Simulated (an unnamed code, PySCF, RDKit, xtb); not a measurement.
# CH3SSi−: from the formula to a structure, part 2 of 2

Task: start from the formula CH3SSi− (charge -1), draw up candidate structures, narrow them down in stages, and characterise the one that lies lowest at 298.15 K.

xtb, the unnamed code and PySCF; isolated molecules. Earlier steps stand in the parts before.

## 11. c341a at MP2/def2-TZVPPD

The input, input.yaml:

```yaml
crystal:
  periodic: [false, false, false]
  atoms:
    - {symbol: C, position_ang: [0.347873, 1.366538, 1.127270]}
    - {symbol: S, position_ang: [1.468322, 3.290266, -1.125691]}
    - {symbol: Si, position_ang: [0.680498, 1.412990, -0.801762]}
    - {symbol: H, position_ang: [1.322034, 1.328352, 1.647994]}
    - {symbol: H, position_ang: [-0.158791, 2.287318, 1.463024]}
    - {symbol: H, position_ang: [-0.242496, 0.487025, 1.440567]}
basis:
  gaussian:
    orbitals: def2-TZVPPD.json
total_charge: -1
correlation:
  method: mp2
  frozen_orbitals: {H: 0, C: 1, S: 5, Si: 5}
```

The basis set def2-TZVPPD is read from a file made from the Basis Set Exchange's data (not shown).

Started as:

```bash
$ dft run input.yaml --threads 1 --pin off --max-ram 2610MiB --events-out events.jsonl --progress --plain --runs-dir runs
```

Output:

```text
Warning: RAYON_NUM_THREADS=1 ignored (pool sized by the plan → 1); use --threads N
Functional definition: HF
  name "HF"
  exchange = exact_x
  correlation = 0
1070 factors; integrals over basis functions are off by at most 9.8e-4 eV
mean field evaluation 1: about -19757.7822 eV, gradient 1.9e1 eV
mean field evaluation 2: about -19757.8966 eV, gradient 1.9e1 eV
mean field evaluation 4: about -19759.4011 eV, gradient 3.0e0 eV
mean field evaluation 8: about -19759.4564 eV, gradient 2.6e-1 eV
mean field evaluation 16: about -19759.4570 eV, gradient 1.2e-6 eV
mean field -19759.45696635 eV, -726.1466500723 hartree, gradient 1.2e-6 eV, S^2 0.000000; 1 other end points of the search recorded, 0 dependent functions left out; unrestricted orbitals would lower it
11 core orbitals not correlated: weight in the atoms' cores, before any rotation towards them, 1.000 or more for the frozen orbitals, at most 0.000 for the correlated occupied ones
reference -19759.45696635 eV, -726.1466500723 hartree; 9, 9 occupied and 167, 167 virtual orbitals, 1070 factors
second order -12.85696802 eV of doubles, -0.00000000 eV of singles
Total energy: -19772.31393437 eV, -726.6191349322 hartree
```

Wall time 9.6 s (1 thread of Intel Xeon at 2.50GHz (Skylake/Cascade Lake), shared host).

## 12. c111a at CCSD(T)/def2-SVPD

The input, input.yaml:

```yaml
basis:
  gaussian:
    orbitals: def2-SVPD
crystal:
  periodic: [false, false, false]
  atoms:
    - {symbol: C, position_ang: [0.264201, 1.006598, 1.258580]}
    - {symbol: S, position_ang: [2.598859, 2.713400, -0.635469]}
    - {symbol: Si, position_ang: [0.787493, 2.222553, 0.140903]}
    - {symbol: H, position_ang: [0.924021, 0.274934, 1.733018]}
    - {symbol: H, position_ang: [-0.796434, 0.944922, 1.525426]}
    - {symbol: H, position_ang: [-0.382663, 3.058603, -0.316638]}
total_charge: -1
correlation:
  method: ccsd_t
  frozen_orbitals: {H: 0, C: 1, S: 5, Si: 5}
```

Started as:

```bash
$ dft run input.yaml --threads 1 --pin off --max-ram 2610MiB --events-out events.jsonl --progress --plain --runs-dir runs
```

Output, shortened:

```text
Warning: RAYON_NUM_THREADS=1 ignored (pool sized by the plan → 1); use --threads N
[... 2 set-up lines as earlier in the session ...]
[...]
914 factors; integrals over basis functions are off by at most 1.2e-3 eV
[...]
mean field -19751.84360165 eV, -725.8668640802 hartree, gradient 1.5e-6 eV, S^2 0.000000; 0 other end points of the search recorded, 0 dependent functions left out
11 core orbitals not correlated: weight in the atoms' cores, before any rotation towards them, 1.000 or more for the frozen orbitals, at most 0.000 for the correlated occupied ones
reference -19751.84360165 eV, -725.8668640802 hartree; 9, 9 occupied and 75, 75 virtual orbitals, 914 factors
second order -10.69412570 eV of doubles, -0.00000000 eV of singles
cycle   1  -11.23924959 eV  change   -5.5e-1 eV  update   8.9e-2
[...]
cycle  10  -11.62454170 eV  change    2.2e-5 eV  update   1.7e-5
perturbative correction -0.51010679 eV, -0.0187460788 hartree
Total energy: -19763.97825014 eV, -726.3128041872 hartree
```

Wall time 6.6 s (1 thread of Intel Xeon at 2.50GHz (Skylake/Cascade Lake), shared host).

For c341a the log finds that unrestricted Hartree-Fock orbitals lie lower, a sign to watch the closed-shell reference there.

## 13. The ranking

Energies in kcal/mol from c341a; G adds the thermal terms to the CCSD(T)/def2-SVPD + MP2/def2-TZVPPD - MP2/def2-SVPD energy. The columns left of the relaxed level are at the tight-binding geometries.

| label | SMILES | spin | GFN2-xTB | HF/STO-3G | r2SCAN-D4/def2-SVPD | PBE0-D3(BJ)/def2-SVPD | HF/def2-SVPD | MP2/def2-SVPD | CCSD(T)/def2-SVPD + MP2/def2-TZVPPD - MP2/def2-SVPD | G | share at equilibrium | T1 |
| --- | --- | --- | --- | --- | --- | --- | --- | --- | --- | --- | --- | --- |
| c341a | C[Si-]=S | singlet | 0.0 | 0.0 | 0.0 | 0.0 | 0.0 | 0.0 | 0.0 | 0.0 | 99.8 % | 0.019 |
| c111a | C=[SiH][S-] | singlet | -5.9 | 22.6 | 1.7 | 4.0 | 4.3 | 2.8 | 3.1 | 3.7 | 0.2 % | 0.016 |
| c410 | C1[SiH-]S1 | singlet | 20.3 | -9.3 | 23.3 | 21.7 | 28.3 | 24.8 | 22.1 | 23.1 | < 0.1 % | 0.015 |

Lowest found: c341a, `C[Si-]=S`, a singlet of point group C1. Bond lengths: C1–Si3 1.958 Å, S2–Si3 2.061 Å, C1–H4 1.105 Å, C1–H5 1.103 Å, C1–H6 1.105 Å. Angles: C1–Si3–S2 104.0°, Si3–C1–H4 108.4°, Si3–C1–H5 111.0°, Si3–C1–H6 112.9°, H4–C1–H5 106.9°, H4–C1–H6 108.1°, H5–C1–H6 109.4°.

```xyz
6

C     0.3479    1.3665    1.1273
S     1.4683    3.2903   -1.1257
Si    0.6805    1.4130   -0.8018
H     1.3220    1.3284    1.6480
H    -0.1588    2.2873    1.4630
H    -0.2425    0.4870    1.4406
```

## 14. Density, orbitals and dipole (PBE0/def2-TZVPD)

The input, input.yaml:

```yaml
crystal:
  periodic: [false, false, false]
  atoms:
    - {symbol: C, position_ang: [0.347873, 1.366538, 1.127270]}
    - {symbol: S, position_ang: [1.468322, 3.290266, -1.125691]}
    - {symbol: Si, position_ang: [0.680498, 1.412990, -0.801762]}
    - {symbol: H, position_ang: [1.322034, 1.328352, 1.647994]}
    - {symbol: H, position_ang: [-0.158791, 2.287318, 1.463024]}
    - {symbol: H, position_ang: [-0.242496, 0.487025, 1.440567]}
basis:
  gaussian: {orbitals: def2-TZVPD}
total_charge: -1
hamiltonian: {xc: pbe0}
output: {forces: true, orbitals: {seedname: orbitals}}
```

Started as:

```bash
$ dft run input.yaml --threads 1 --pin off --max-ram 2610MiB --events-out events.jsonl --progress --plain --runs-dir runs
```

Output, shortened:

```text
Warning: RAYON_NUM_THREADS=1 ignored (pool sized by the plan → 1); use --threads N
[... 2 set-up lines as earlier in the session ...]
[...]
938 factors; their error is unknown
[...]
mean field -19792.91959806 eV, -727.3763791059 hartree, gradient 8.4e-6 eV, S^2 0.000000; 0 other end points of the search recorded, 0 dependent functions left out
[...]
reference -19792.91963352 eV, -727.3763804090 hartree; 20, 20 occupied and 133, 133 virtual orbitals, 938 factors
Total energy: -19792.91963352 eV, -727.3763804090 hartree
Atom 0 at     0.347873     1.366538     1.127270 Å, force    -0.023047    -0.005865     0.157046 eV/Å
Atom 1 at     1.468322     3.290266    -1.125691 Å, force    -0.152440    -0.369819     0.040451 eV/Å
Atom 2 at     0.680498     1.412990    -0.801762 Å, force     0.137470     0.390323     0.097735 eV/Å
Atom 3 at     1.322034     1.328352     1.647994 Å, force    -0.187775    -0.000793    -0.121940 eV/Å
Atom 4 at    -0.158791     2.287318     1.463024 Å, force     0.102635    -0.195695    -0.093501 eV/Å
Atom 5 at    -0.242496     0.487025     1.440567 Å, force     0.123157     0.181849    -0.079791 eV/Å
Dipole moment:    -0.171279    -0.223748     0.501362 e Å
```

Run time: 9.9 s. Hardware: 1 thread of Intel Xeon at 2.50GHz (Skylake/Cascade Lake), shared host.

## 15. Frequencies after a tight-binding relaxation (GFN2-xTB)

The input, start.xyz:

```xyz
6
c341a
C      0.347873     1.366538     1.127270
S      1.468322     3.290266    -1.125691
Si     0.680498     1.412990    -0.801762
H      1.322034     1.328352     1.647994
H     -0.158791     2.287318     1.463024
H     -0.242496     0.487025     1.440567
```

Started as:

```bash
$ xtb start.xyz --gfn 2 --ohess tight --chrg -1
```

Output, shortened:

```text
* xtb version 6.7.1
[...]
          :  # basis functions                  27          :
[...]
          :  # electrons                        18          :
[...]
          :  Hamiltonian                  GFN2-xTB          :
[...]
          :  net charge                         -1          :
          :  unpaired electrons                  0          :
[...]
   *** convergence criteria satisfied after 13 iterations ***
[...]
   *** GEOMETRY OPTIMIZATION CONVERGED AFTER 38 ITERATIONS ***
[...]
   *** convergence criteria satisfied after 3 iterations ***
[...]
         ::                     SUMMARY                     ::
         :::::::::::::::::::::::::::::::::::::::::::::::::::::
         :: total energy              -8.821809730157 Eh    ::
         :: gradient norm              0.000071811454 Eh/a0 ::
         :: HOMO-LUMO gap              2.013054091464 eV    ::
         ::.................................................::
         :: SCC energy                -8.895288383528 Eh    ::
         :: -> isotropic ES            0.138102283203 Eh    ::
         :: -> anisotropic ES         -0.001705344603 Eh    ::
         :: -> anisotropic XC         -0.007527857902 Eh    ::
         :: -> dispersion             -0.004056848700 Eh    ::
         :: repulsion energy           0.073478653371 Eh    ::
         :: add. restraining           0.000000000000 Eh    ::
         :: total charge              -1.000000000000 e     ::
         :::::::::::::::::::::::::::::::::::::::::::::::::::::
[...]
         9        2.0000           -0.1051005              -2.8599 (HOMO)
        10                         -0.0311221              -0.8469 (LUMO)
[...]
     #   Z          covCN         q      C6AA      α(0)
     1   6 C        3.640    -0.150    23.804     7.016
     2  16 S        0.881    -0.847   179.511    22.662
     3  14 Si       1.749     0.211   193.567    29.570
     4   1 H        0.924    -0.083     4.999     3.496
     5   1 H        0.924    -0.047     4.018     3.135
     6   1 H        0.924    -0.085     5.058     3.517
[...]
          | TOTAL ENERGY               -8.821809730157 Eh   |
          | TOTAL ENTHALPY             -8.779215615067 Eh   |
          | TOTAL FREE ENERGY          -8.812892130687 Eh   |
          | GRADIENT NORM               0.000071831468 Eh/α |
[...]
```

## 16. Electronic excitations (TD-B3LYP/def2-SVPD)

An in-house driver calls PySCF's response routines at TD-B3LYP/def2-SVPD; it has no typed input.

Output:

```text
coarse grid: 6200 points
cycle   1  E = -727.2665176061  dE = -2.001e-02  |g| = 5.350e-01  |ddm| = 2.656e+00
cycle   2  E = -726.9689588965  dE =  2.976e-01  |g| = 1.022e+00  |ddm| = 4.901e+00
cycle   3  E = -727.3607499886  dE = -3.918e-01  |g| = 2.004e-01  |ddm| = 3.632e+00
cycle   4  E = -727.3744477186  dE = -1.370e-02  |g| = 6.057e-02  |ddm| = 4.143e-01
cycle   5  E = -727.3755994211  dE = -1.152e-03  |g| = 1.111e-02  |ddm| = 1.026e-01
cycle   6  E = -727.3756511881  dE = -5.177e-05  |g| = 2.967e-03  |ddm| = 3.506e-02
cycle   7  E = -727.3756547381  dE = -3.550e-06  |g| = 6.542e-04  |ddm| = 7.176e-03
final grid: 51000 points
cycle   8  E = -727.4549049010  dE = -7.521e-06  |g| = 2.560e-03  |ddm| = 2.820e-02
cycle   9  E = -727.4549010166  dE =  3.884e-06  |g| = 4.230e-03  |ddm| = 1.072e-02
cycle  10  E = -727.4549067937  dE = -5.777e-06  |g| = 5.579e-04  |ddm| = 6.553e-03
cycle  11  E = -727.4549069150  dE = -1.213e-07  |g| = 8.670e-05  |ddm| = 1.073e-03
cycle  12  E = -727.4549069172  dE = -2.133e-09  |g| = 3.237e-05  |ddm| = 1.724e-04
cycle  13  E = -727.4549069176  dE = -3.937e-10  |g| = 9.393e-06  |ddm| = 9.951e-05
converged SCF energy = -727.4549069176

Static polarisability (au): isotropic 96.312, principal 73.484 95.759 119.694

Singlet excitations
state   eV       nm        f      main configurations
  1   2.3186    534.7   0.00740   H->L 0.98
  2   3.6754    337.3   0.00914   H-1->L 0.97
  3   3.9245    315.9   0.09573   H->L+1 0.94
  4   4.1943    295.6   0.02441   H->L+2 0.63, H-2->L 0.28
  5   4.4535    278.4   0.23956   H-2->L 0.43, H->L+2 0.33, H->L+3 0.11
  6   4.6359    267.4   0.09934   H->L+3 0.85, H-2->L 0.11
  7   4.7881    258.9   0.05181   H->L+4 0.99
  8   4.9324    251.4   0.08228   H->L+5 0.91

Triplet excitations (Tamm-Dancoff, eV): 1.5477 3.0215 3.0987
```

The roots found:

| excited state | energy (eV) | strength |
| --- | --- | --- |
| 1 | 2.319 | 0.0074 |
| 2 | 3.675 | 0.0091 |
| 3 | 3.925 | 0.0957 |
| 4 | 4.194 | 0.0244 |
| 5 | 4.454 | 0.2396 |
| 6 | 4.636 | 0.0993 |
| 7 | 4.788 | 0.0518 |
| 8 | 4.932 | 0.0823 |

## 17. NMR shieldings (GIAO PBE0/pcSseg-1)

An in-house driver calls PySCF's response routines at GIAO PBE0/pcSseg-1; it has no typed input.

Output:

```text
coarse grid: 6200 points
cycle   1  E = -727.1881011274  dE = -1.308e-02  |g| = 5.124e-01  |ddm| = 2.331e+00
cycle   2  E = -727.0277654406  dE =  1.603e-01  |g| = 8.487e-01  |ddm| = 2.063e+00
cycle   3  E = -727.2723769312  dE = -2.446e-01  |g| = 1.716e-01  |ddm| = 1.459e+00
cycle   4  E = -727.2820252540  dE = -9.648e-03  |g| = 4.712e-02  |ddm| = 2.867e-01
cycle   5  E = -727.2826573565  dE = -6.321e-04  |g| = 1.120e-02  |ddm| = 6.943e-02
cycle   6  E = -727.2826967874  dE = -3.943e-05  |g| = 2.269e-03  |ddm| = 2.120e-02
cycle   7  E = -727.2826982552  dE = -1.468e-06  |g| = 3.891e-04  |ddm| = 3.605e-03
final grid: 51000 points
cycle   8  E = -727.3016873870  dE = -4.946e-06  |g| = 5.997e-03  |ddm| = 1.418e-02
cycle   9  E = -727.3016677680  dE =  1.962e-05  |g| = 9.634e-03  |ddm| = 1.795e-02
cycle  10  E = -727.3016969412  dE = -2.917e-05  |g| = 8.774e-04  |ddm| = 1.320e-02
cycle  11  E = -727.3016972362  dE = -2.951e-07  |g| = 1.950e-04  |ddm| = 1.437e-03
cycle  12  E = -727.3016972456  dE = -9.426e-09  |g| = 2.173e-05  |ddm| = 2.459e-04
cycle  13  E = -727.3016972458  dE = -1.407e-10  |g| = 5.337e-06  |ddm| = 3.631e-05
converged SCF energy = -727.3016972458

GIAO shielding tensors (ppm)
atom      isotropic    diamagn.    paramagn.     s11        s22        s33       span
  0 C      147.590     253.745    -106.155    119.852    141.671    181.248     61.396
  1 S     -189.614    1059.889   -1249.503  -1199.006   -167.344    797.506   1996.512
  2 Si    -192.290     877.441   -1069.731   -930.960     42.282    311.810   1242.770
  3 H       31.290      31.361      -0.071     27.862     31.973     34.036      6.174
  4 H       30.710      31.272      -0.562     27.604     30.785     33.742      6.139
  5 H       29.822      32.638      -2.816     27.794     28.563     33.109      5.315
```

Isotropic shieldings, averaged over atoms that the bond graph makes equivalent (absolute, not shifts):

| atoms | shielding (ppm) |
| --- | --- |
| C1 | 147.6 |
| S2 | -189.6 |
| Si3 | -192.3 |
| H4, H5, H6 | 30.61 |

## 18. One electron fewer at the same geometry (PBE0/def2-TZVPD)

input.yaml, as its differences from that of step 14:

```diff
@@ -10,5 +10,8 @@
 basis:
-  gaussian: {orbitals: def2-TZVPD}
-total_charge: -1
-hamiltonian: {xc: pbe0}
-output: {forces: true, orbitals: {seedname: orbitals}}
+  gaussian:
+    orbitals: def2-TZVPD
+magnetization:
+  spin_polarized: true
+  initial_magnetization: 1
+hamiltonian:
+  xc: {name: PBE0}
```

Started as:

```bash
$ dft run input.yaml --threads 1 --pin off --max-ram 2610MiB --events-out events.jsonl --progress --plain --runs-dir runs
```

Output:

```text
Warning: RAYON_NUM_THREADS=1 ignored (pool sized by the plan → 1); use --threads N
[... 2 set-up lines as earlier in the session ...]
  parameter a = 0.25
  parameter kappa = 0.804
  parameter beta = 0.06672455060314922
  exchange = (1 - a)*pbe_x(kappa = kappa, mu = beta*pi^2/3) + a*exact_x
  correlation = pbe_c(beta = beta)
938 factors; their error is unknown
mean field evaluation 1: about -19784.2468 eV, gradient 3.6e1 eV
mean field evaluation 2: about -19776.3543 eV, gradient 4.9e1 eV
mean field evaluation 4: about -19790.4633 eV, gradient 6.1e0 eV
mean field evaluation 8: about -19790.7054 eV, gradient 2.0e-1 eV
mean field evaluation 16: about -19790.7334 eV, gradient 1.3e-3 eV
mean field evaluation 32: about -19790.5245 eV, gradient 1.5e0 eV
mean field -19790.73336294 eV, -727.2960364470 hartree, gradient 4.7e-5 eV, S^2 0.761238; 4 other end points of the search recorded, 0 dependent functions left out
reference -19790.73340377 eV, -727.2960379478 hartree; 20, 19 occupied and 133, 134 virtual orbitals, 938 factors
Total energy: -19790.73340377 eV, -727.2960379478 hartree
```

Run time: 23 s. Hardware: 1 thread of Intel Xeon at 2.50GHz (Skylake/Cascade Lake), shared host.

Difference from the parent: 2.19 eV.

## 19. The triplet at the same geometry (PBE0/def2-TZVPD)

input.yaml, as its differences from that of step 18:

```diff
@@ -10,8 +10,5 @@
 basis:
-  gaussian:
-    orbitals: def2-TZVPD
-magnetization:
-  spin_polarized: true
-  initial_magnetization: 1
-hamiltonian:
-  xc: {name: PBE0}
+  gaussian: {orbitals: def2-TZVPD}
+total_charge: -1
+magnetization: {spin_polarized: true, initial_magnetization: 2}
+hamiltonian: {xc: pbe0}
```

Started as:

```bash
$ dft run input.yaml --threads 1 --pin off --max-ram 2610MiB --events-out events.jsonl --progress --plain --runs-dir runs
```

Output, shortened:

```text
Warning: RAYON_NUM_THREADS=1 ignored (pool sized by the plan → 1); use --threads N
[... 7 set-up lines as earlier in the session ...]
938 factors; their error is unknown
mean field evaluation 1: about -19789.6545 eV, gradient 1.9e1 eV
mean field evaluation 2: about -19788.4983 eV, gradient 2.4e1 eV
mean field evaluation 4: about -19791.4582 eV, gradient 1.6e0 eV
mean field evaluation 8: about -19791.5040 eV, gradient 2.0e-1 eV
mean field evaluation 16: about -19791.5044 eV, gradient 2.4e-4 eV
mean field -19791.50440691 eV, -727.3243717904 hartree, gradient 4.4e-5 eV, S^2 2.010272; 0 other end points of the search recorded, 0 dependent functions left out
reference -19791.50444571 eV, -727.3243732164 hartree; 21, 19 occupied and 132, 134 virtual orbitals, 938 factors
Total energy: -19791.50444571 eV, -727.3243732164 hartree
```

Wall time 13 s (1 thread of Intel Xeon at 2.50GHz (Skylake/Cascade Lake), shared host).

It lies 1.42 eV above the singlet.

## 20. Stability of the closed-shell solution (PBE0/def2-SVP)

The input, calc.py:

```python
from pyscf import gto, dft

system = gto.M(
    atom='''
C        0.347873       1.366538       1.127270
S        1.468322       3.290266      -1.125691
Si       0.680498       1.412990      -0.801762
H        1.322034       1.328352       1.647994
H       -0.158791       2.287318       1.463024
H       -0.242496       0.487025       1.440567
''',
    max_memory=1860,
    charge=-1,
    spin=0,
    basis='def2-svp',
    verbose=3,
)

mf = dft.RKS(system, xc='pbe0')
mf = mf.density_fit(auxbasis='def2-universal-jkfit')
mf.grids.level = 3
mf.max_cycle = 100
mf.kernel()
if not mf.converged:
    mf = mf.newton().run(mf.mo_coeff, mf.mo_occ)

e_tot = mf.e_tot
print(f'total energy: {e_tot:.8f} hartree')
mo_i, mo_e, stable_i, stable_e = mf.stability(internal=True, external=True, return_status=True)
print('stable: internal', stable_i, 'external', stable_e)
```

Started as:

```bash
$ OMP_NUM_THREADS=1 python calc.py
```

Output:

```text
converged SCF energy = -727.080512550849
total energy: -727.08051255 hartree
<class 'pyscf.df.df_jk.DFRKS'> wavefunction is stable in the internal stability analysis
<class 'pyscf.df.df_jk.DFRKS'> wavefunction is stable in the real -> complex stability analysis
<class 'pyscf.df.df_jk.DFRKS'> wavefunction is stable in the RHF/RKS -> UHF/UKS stability analysis
stable: internal True external True
```

## 21. What came out

The summary covers parts 1 to 2.

```
                                                               quantity                                                                    value
                                                 lowest structure found                                                    C[Si-]=S, singlet, C1
                                                          next finalist                           C=[SiH][S-], singlet, 3.7 kcal/mol higher in G
                              share at equilibrium, among the finalists                                                                   99.8 %
                                                                 funnel  42 starts, 26 minima at GFN2-xTB, 8 screening runs, 3 relaxed, 3 ranked
       harmonic wavenumbers, lowest and highest (PBE0-D3(BJ)/def2-SVPD)                                                         12 and 3111 cm⁻¹
                                    rotational constants, same geometry                                              0.5904, 0.1434, 0.1179 cm⁻¹
                                          HOMO energy (PBE0/def2-TZVPD)                                                                 -0.43 eV
                                          LUMO energy (PBE0/def2-TZVPD)                                                                  3.08 eV
HOMO–LUMO gap (to an unbound level, set by the basis) (PBE0/def2-TZVPD)                                                                  3.52 eV
                                 lowest excitation (TD-B3LYP/def2-SVPD)                                                      2.32 eV (f = 0.007)
                           strongest of the states computed, same level                                                      4.45 eV (f = 0.240)
                    lowest triplet excitation, same level, Tamm-Dancoff                                                                  1.55 eV
                                             vertical detachment energy                                                                  2.19 eV
                                          vertical triplet less singlet                                                                 +1.42 eV
```

The search ends on `C[Si-]=S`. The margin of 3.7 kcal/mol over the next finalist is beyond the usual error of the last level; it says nothing of structures that weren't ranked. r2SCAN-D4/def2-SVPD, PBE0-D3(BJ)/def2-SVPD, HF/def2-SVPD and MP2/def2-SVPD already put its bonding pattern lowest among the structures in one piece; GFN2-xTB favours the singlet C=[SiH][S-]; HF/STO-3G favours the singlet C1[SiH-]S1. In an anion, excitations above the detachment energy lie in the continuum and hang on the basis, so they needn't be bound states. Lowest found is not proven lowest: the search is finite, and each finalist counts with one conformer. Patterns outside the rules of the enumeration were met only by chance.
